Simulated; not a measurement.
# BNH (quartet): wave-function methods side by side at scale of all distances = 0.885, cc-pVDZ

Aim: climb from Hartree-Fock through coupled cluster and multireference methods for BNH (quartet) at one geometry and basis, and see what each rung misses.

Computed with an electronic-structure code, Gaussian basis. Level: cc-pVDZ, core rule «outside noble gas», up to 2 orbitals frozen.

To be run: UHF; CCSD(T) on ROHF; CCSD(T) on UHF; BCCD(T) on ROHF; CISD; CCSDT(Q) on ROHF; CCSDT(Q) on UHF; CASSCF and MRCISD+Q, 5 electrons in 5 orbitals; CASSCF and NEVPT2, 5 electrons in 5 orbitals; CASSCF and MRCISD+Q, 9 electrons in 9 orbitals; CASSCF and MRCISD+Q(relaxed), 9 electrons in 9 orbitals; CASSCF and NEVPT2, 9 electrons in 9 orbitals.

13 further runs of the same task are left out: 1 for a mislabelled method, 10 that didn't finish, 2 set aside as unsound or not needed.

## 1. What is computed

The geometry derives from a PBE0/def2-TZVP stationary point (not a proven minimum). All distances are scaled together.

3 atoms, charge 0, spin multiplicity 4.

Atoms are counted from 1 here; the program's logs count them from 0.

Bond lengths: B1–N2 1.297 Å, N2–H3 0.912 Å. Angles: B1–N2–H3 111.7°.

## 2. UHF

File in.yaml:

```yaml
crystal:
  periodic: [false, false, false]
  atoms:
    - {symbol: B, position_ang: [0.000000, 0.070580, 0.764441]}
    - {symbol: N, position_ang: [0.000000, -0.104091, -0.520315]}
    - {symbol: H, position_ang: [0.000000, 0.689455, -0.968782]}
basis:
  gaussian: {orbitals: cc-pVDZ}
magnetization: {spin_polarized: true, initial_magnetization: 3}
hamiltonian: {xc: hf}
output: {orbitals: {seedname: orbitals}}
```

Command:

```
$ dft run in.yaml --threads 1 --pin off --events-out ev --progress --plain --max-ram 2393MiB
```

The runs that follow: CCSD(T) on ROHF; CCSD(T) on UHF; BCCD(T) on ROHF; CISD; CCSDT(Q) on ROHF; CCSDT(Q) on UHF; CASSCF and MRCISD+Q, 5 electrons in 5 orbitals; CASSCF and NEVPT2, 5 electrons in 5 orbitals; CASSCF and MRCISD+Q, 9 electrons in 9 orbitals; CASSCF and MRCISD+Q(relaxed), 9 electrons in 9 orbitals; CASSCF and NEVPT2, 9 electrons in 9 orbitals.

Q: Predict the results of all the runs planned. Wanted: UCCSDT(Q) below the RHF energy; RMP2 from UCCSDT(Q); UMP2 from UCCSDT(Q); RCCSD from UCCSDT(Q); RCCSD(T) from UCCSDT(Q); UCCSD(T) from UCCSDT(Q); RCCSDT(Q) from UCCSDT(Q); MRCISD+Q pair from UCCSDT(Q); NEVPT2 valence from UCCSDT(Q).

As calculated:

```
                         quantity                                                                                                value
   UCCSDT(Q) below the RHF energy                                                                                           -5.1771 eV
              RMP2 from UCCSDT(Q)                                                                                         +70.8 kJ/mol
              UMP2 from UCCSDT(Q)                                                                                         +70.6 kJ/mol
             RCCSD from UCCSDT(Q)                                                                                         +14.4 kJ/mol
          RCCSD(T) from UCCSDT(Q)                                                                                          +3.1 kJ/mol
          UCCSD(T) from UCCSDT(Q)                                                                                          +3.3 kJ/mol
         RCCSDT(Q) from UCCSDT(Q)                                                                                          +0.1 kJ/mol
     MRCISD+Q pair from UCCSDT(Q)                                                                                          +5.0 kJ/mol
    NEVPT2 valence from UCCSDT(Q)                                                                                         +72.9 kJ/mol
  MRCISD+Q valence from UCCSDT(Q)                                                                                          +2.3 kJ/mol
levels within 1 kcal/mol (43 meV)  RCCSD(T), UCCSD(T), BCCD(T), RCCSDT, UCCSDT, RCCSDT(Q), MRCISD+Q valence, MRCISD+Q(relaxed) valence
                    T1 diagnostic                                                                                                0.020
   effectively unpaired electrons                                                                                                 3.01
```

**Reading.** RCCSD(T) lands +3.1 kJ/mol from the yardstick (0.6 % of the correlation energy). One determinant dominates. Of the multireference levels listed MRCISD+Q(relaxed) valence comes nearest in total energy (-0.5 kJ/mol), which doesn't show that its space is the better one. These misses are within one basis, not against nature; the frozen cores of restricted and unrestricted runs differ, which can shift their rows.

Cost: 12 timed runs behind this (inputs of 3 atoms) took 0.89 to 18 s of wall time each (median 3.1 s), on one thread of Arm Neoverse V1. Among them: BCCD(T)/cc-pVDZ, 2.5 s; CCSD(T)/cc-pVDZ (2 runs), 3.6 to 4.2 s each; CCSDT(Q)/cc-pVDZ (2 runs), 12 to 18 s each. This isn't a like-for-like benchmark. The hosts were shared, so the times are rough. The program was a development build.
